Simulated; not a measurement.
Consider the substitution at a C–N bond: `NC(N)(N)F` + H–F → `NC(N)(F)F` + NH₃.

Program: an electronic-structure code. Geometries: PBE0-D4/def2-TZVP. ΔE: electronic, gas phase. CCSD(T)/CBS is the MP2 limit (def2-TZVPP, def2-QZVPP) plus CCSD(T) − MP2 in def2-TZVPP, frozen cores. This one scheme is used for every species. Functionals use def2-TZVPP. HSE06 is defined as in plane-wave codes. Each species was taken in one conformer, which may not be the lowest.

```tsv
level	ΔE (kJ/mol)	difference from CCSD(T)/CBS
LDA (SPW92)	-20.5	-9.5
BLYP-D4	-23.6	-12.6
r2SCAN-D4	-27.5	-16.5
HSE06-D4	-20.4	-9.4
ωB97X-V	-24.0	-13.0
PBE	-25.7	-14.7
revPBE	-28.2	-17.2
r2SCAN	-28.5	-17.5
r2SCANh	-27.2	-16.2
LC-ωPBE	-23.9	-12.9
RPA@PBE/def2-TZVPP	-16.0	-5.0
HF/def2-SVP	-38.4	-27.4
MP2/def2-SVP	-21.2	-10.2
MP2/def2-QZVPP	-6.9	4.1
SCS-MP2/def2-QZVPP	-11.6	-0.6
CCSD/CBS(def2)	-12.6	-1.6
CCSD(T)/CBS	-11.0	0
```

Problem. What do rigid-rotor, harmonic-oscillator terms from PBE0-D4/def2-TZVP frequencies (298.15 K, 1 bar) make of the CCSD(T)/CBS value? (Best estimate.)

Solution. The program gave: ΔZPE = -0.1 kJ/mol, ΔH = -11.3 kJ/mol, ΔS = 4 J/(mol·K), ΔG = -12.6 kJ/mol.

Largest T1 diagnostic among the species: 0.011.

In def2-TZVPP, CCSD(T) changes the Hartree–Fock value by +18.2 kJ/mol (the triples alone add +1.6 kJ/mol) and MP2 changes it by +24.0 kJ/mol. The D4 term adds +6.0 kJ/mol with B3LYP and +3.2 kJ/mol with PBE0; it sums over pairs of atoms, weighted by their polarisabilities, and B3LYP, whose exchange is more repulsive, gets the larger term.

B3LYP here is the variant with VWN-RPA as its local correlation; programs differ in this.

CCSD(T)/CBS has its own doubt, a few kJ/mol and more with outer-core shells, so smaller differences from it don't rank the levels.

Wall-clock times of runs on species here (2 to 11 atoms): BLYP-D4/def2-TZVPP single point (4 runs), 0.15 to 1.4 s each; CCSD(T)/def2-SVP single point (4 runs), 0.15 to 4.1 s each; PBE0-D4/def2-TZVP relaxation (4 runs), 0.76 to 18 s each; CCSD(T)/def2-TZVPP single point (4 runs), 0.25 s to 2 min each. They ran on 2 to 4 threads of AMD EPYC 7R13 or AMD EPYC 9B45 (where recorded). Some hosts were shared, and the program was a development build.
